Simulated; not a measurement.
Input (SVWN5/def2-TZVP):

Input:
```yaml
crystal:
  periodic: [false, false, false]
  atoms:
    - {symbol: C, position_ang: [-0.97165697, -0.65156654, -0.00520927]}
    - {symbol: C, position_ang: [0.00620844, 0.49447777, 0.00506174]}
    - {symbol: H, position_ang: [-0.45337239, -1.61395950, -0.01586483]}
    - {symbol: H, position_ang: [-1.61078508, -0.57064172, 0.87489567]}
    - {symbol: H, position_ang: [-1.61344761, -0.55262858, -0.88152790]}
    - {symbol: O, position_ang: [1.18378704, 0.45997030, 0.00292278]}
basis:
  gaussian:
    orbitals: def2-TZVP
hamiltonian:
  xc: {name: SVWN5}
magnetization: {spin_polarized: true, initial_magnetization: 1}
relax: {f_tol: 0.003, max_steps: 100}
```

Output:

```
Functional definition: SVWN5
integrals: 0.02 GiB planned
643 factors; their error is unknown
mean field: 0.30 GiB planned
mean field evaluation 1: about -4127.6715 eV, gradient 4.3e1 eV
mean field evaluation 2: about -4117.2461 eV, gradient 6.4e1 eV
mean field evaluation 4: about -4135.2971 eV, gradient 5.3e0 eV
mean field evaluation 8: about -4135.3969 eV, gradient 2.6e-1 eV
mean field evaluation 16: about -4135.3971 eV, gradient 1.8e-5 eV
mean field -4135.39707998 eV, -151.9730396163 hartree, gradient 1.8e-5 eV, S^2 0.751264; 0 other end points of the search recorded, 0 dependent functions left out
the calculation of the forces begins
reference -4135.39710859 eV, -151.9730406679 hartree; 12, 11 occupied and 99, 100 virtual orbitals, 643 factors
relax step   1: F+E_penalty+E_count = -4135.39707998 eV  Δ(F+E_penalty+E_count) = +0.000e0 eV  max|allowed force component| = 6.313e-1 eV/Å  Δτ_max = 0.0000 Å  (30 SCF iters, accepted)
these checks for a lower state are left out or cut short: starts, cluster_reference, orbital_swaps, neighbouring_geometries, increment
integrals: 0.02 GiB planned
643 factors; their error is unknown
mean field: 0.30 GiB planned
mean field -4135.40806790 eV, -151.9734434151 hartree, gradient 1.2e-5 eV, S^2 0.751267; 0 other end points of the search recorded, 0 dependent functions left out
the calculation of the forces begins
reference -4135.40809655 eV, -151.9734444678 hartree; 12, 11 occupied and 99, 100 virtual orbitals, 643 factors
relax step   2: F+E_penalty+E_count = -4135.40806790 eV  Δ(F+E_penalty+E_count) = -1.099e-2 eV  max|allowed force component| = 3.352e-1 eV/Å  Δτ_max = 0.0111 Å  (34 SCF iters, accepted)
these checks for a lower state are left out or cut short: starts, cluster_reference, orbital_swaps, neighbouring_geometries, increment
integrals: 0.02 GiB planned
643 factors; their error is unknown
mean field: 0.30 GiB planned
mean field evaluation 32: about -4135.4114 eV, gradient 1.2e-5 eV
mean field -4135.41138587 eV, -151.9735653483 hartree, gradient 1.2e-5 eV, S^2 0.751272; 0 other end points of the search recorded, 0 dependent functions left out
the calculation of the forces begins
reference -4135.41141452 eV, -151.9735664011 hartree; 12, 11 occupied and 99, 100 virtual orbitals, 643 factors
relax step   3: F+E_penalty+E_count = -4135.41138587 eV  Δ(F+E_penalty+E_count) = -3.318e-3 eV  max|allowed force component| = 4.198e-2 eV/Å  Δτ_max = 0.0081 Å  (33 SCF iters, accepted)
these checks for a lower state are left out or cut short: starts, cluster_reference, orbital_swaps, neighbouring_geometries, increment
integrals: 0.02 GiB planned
643 factors; their error is unknown
mean field: 0.30 GiB planned
mean field -4135.41038478 eV, -151.9735285588 hartree, gradient 1.2e-5 eV, S^2 0.751268; 0 other end points of the search recorded, 0 dependent functions left out
the calculation of the forces begins
reference -4135.41041339 eV, -151.9735296103 hartree; 12, 11 occupied and 99, 100 virtual orbitals, 643 factors
relax step   4: F+E_penalty+E_count = -4135.41038478 eV  Δ(F+E_penalty+E_count) = +1.001e-3 eV  max|allowed force component| = 2.255e-1 eV/Å  Δτ_max = 0.0093 Å  (33 SCF iters, rejected (line search))
these checks for a lower state are left out or cut short: starts, cluster_reference, orbital_swaps, neighbouring_geometries, increment
integrals: 0.02 GiB planned
643 factors; their error is unknown
mean field: 0.30 GiB planned
mean field -4135.41159041 eV, -151.9735728651 hartree, gradient 1.2e-5 eV, S^2 0.751274; 0 other end points of the search recorded, 0 dependent functions left out
the calculation of the forces begins
reference -4135.41161906 eV, -151.9735739179 hartree; 12, 11 occupied and 99, 100 virtual orbitals, 643 factors
relax step   5: F+E_penalty+E_count = -4135.41159041 eV  Δ(F+E_penalty+E_count) = -2.045e-4 eV  max|allowed force component| = 9.737e-3 eV/Å  Δτ_max = 0.0045 Å  (34 SCF iters, accepted)
these checks for a lower state are left out or cut short: starts, cluster_reference, orbital_swaps, neighbouring_geometries, increment
integrals: 0.02 GiB planned
643 factors; their error is unknown
mean field: 0.30 GiB planned
mean field -4135.41160536 eV, -151.9735734144 hartree, gradient 1.2e-5 eV, S^2 0.751273; 0 other end points of the search recorded, 0 dependent functions left out
the calculation of the forces begins
reference -4135.41163401 eV, -151.9735744672 hartree; 12, 11 occupied and 99, 100 virtual orbitals, 643 factors
relax step   6: F+E_penalty+E_count = -4135.41160536 eV  Δ(F+E_penalty+E_count) = -1.495e-5 eV  max|allowed force component| = 4.935e-3 eV/Å  Δτ_max = 0.0021 Å  (35 SCF iters, accepted)
these checks for a lower state are left out or cut short: starts, cluster_reference, orbital_swaps, neighbouring_geometries, increment
integrals: 0.02 GiB planned
643 factors; their error is unknown
mean field: 0.30 GiB planned
mean field evaluation 64: about -4135.4116 eV, gradient 1.2e-5 eV
mean field -4135.41160561 eV, -151.9735734237 hartree, gradient 1.2e-5 eV, S^2 0.751274; 0 other end points of the search recorded, 0 dependent functions left out
the calculation of the forces begins
reference -4135.41163426 eV, -151.9735744764 hartree; 12, 11 occupied and 99, 100 virtual orbitals, 643 factors
relax step   7: F+E_penalty+E_count = -4135.41160561 eV  Δ(F+E_penalty+E_count) = -2.524e-7 eV  max|allowed force component| = 6.822e-4 eV/Å  Δτ_max = 0.0001 Å  (34 SCF iters, accepted)
integrals: 0.02 GiB planned
643 factors; their error is unknown
mean field: 0.30 GiB planned
mean field -4135.41160561 eV, -151.9735734237 hartree, gradient 1.2e-5 eV, S^2 0.751274; 1 other end points of the search recorded, 0 dependent functions left out
the calculation of the forces begins
reference -4135.41163426 eV, -151.9735744764 hartree; 12, 11 occupied and 99, 100 virtual orbitals, 643 factors
Total energy: -4135.41163426 eV, -151.9735744764 hartree
Atom 0 at    -0.959949    -0.645601    -0.005166 Å, force     0.000173    -0.000083    -0.000001 eV/Å
Atom 1 at    -0.003792     0.482062     0.004950 Å, force     0.000381    -0.000150    -0.000002 eV/Å
Atom 2 at    -0.442785    -1.622582    -0.015969 Å, force    -0.000088     0.000216     0.000002 eV/Å
Atom 3 at    -1.613420    -0.562490     0.877994 Å, force     0.000108     0.000040     0.000012 eV/Å
Atom 4 at    -1.616092    -0.544415    -0.884450 Å, force     0.000108     0.000040    -0.000011 eV/Å
Atom 5 at     1.176772     0.458678     0.002920 Å, force    -0.000682    -0.000063     0.000000 eV/Å
Dipole moment:    -0.438490    -0.307447    -0.002488 e Å
```
